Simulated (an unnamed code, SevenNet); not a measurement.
For Zn3P2 (P4₂/nmc, No. 137), the machine-learned potential SevenNet-0 (trained on PBE and PBE+U data) gives:

- equilibrium lattice constant a: 8.103 Å
- lattice parameter c: 11.530 Å

Question: What does r²SCAN+rVV10 in the unnamed code (PAW) give for the same quantities?

Answer: 
- lattice constant a: 8.000 Å (drops by 1.3 %)
- lattice parameter c: 11.285 Å (drops by 2.1 %)

Changes are worked out from the printed values.

Unless a cell is named, each level is at its own relaxed cell.

Caveats: the relaxation could not lower the start's symmetry, so the cell can be a saddle point above a distorted one (SevenNet-0). The unnamed code's density-functional and Hartree–Fock values are scalar-relativistic unless marked +SOC, with PAW data made under PBE.

The unnamed code is a program for electronic structure.
